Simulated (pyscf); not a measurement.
Structures and frequencies: ωB97X-D3(BJ)/def2-SVP in PySCF.

Q: PBE/def2-TZVP puts the barrier of H₂B–O–SnH₃ + HF -> HO–SnH₃ + H₂B–F (four-centre exchange; singlet surface; B–O, F–H broken, H–O, B–F formed) at 23.8 kJ/mol and the reaction energy at +3.0 kJ/mol, from the separated reactants. What do B3LYP-D3(BJ)/def2-TZVP, M06-2X/def2-TZVP, ωB97M-D3(BJ)/def2-TZVP give on the same structures?

A: B3LYP-D3(BJ): ΔE‡ = 40.7 kJ/mol, ΔE = +4.0 kJ/mol; M06-2X: ΔE‡ = 33.7 kJ/mol, ΔE = +5.9 kJ/mol; ωB97M-D3(BJ): ΔE‡ = 37.3 kJ/mol, ΔE = +4.1 kJ/mol. PBE's barrier lies under all of them, by 10.0 to 17.0 kJ/mol. Its reaction energy also lies under all of them, but by no more than 2.9 kJ/mol. On the reactant side the descent ends in a bound adduct, 42.1 kJ/mol under the separated species and 79.6 kJ/mol under the saddle at ωB97X-D3(BJ)/def2-TZVP. On the product side the descent ends in an adduct with a B–O contact, 80.2 kJ/mol under the separated species and 111.1 kJ/mol under the saddle at ωB97X-D3(BJ)/def2-TZVP. What is counted as broken (B–O) persists as a longer contact in the product adduct; parting that adduct is a step of its own. The same reactants have a lower exit, to F–SnH₃ + H₂B–OH (barrier +7.7 kJ/mol at ωB97M-D3(BJ)/def2-TZVP, against +37.3 kJ/mol here). One saddle was located; it need not be the lowest between these sides. Elements past Kr carry the def2 core potentials, without spin-orbit coupling.
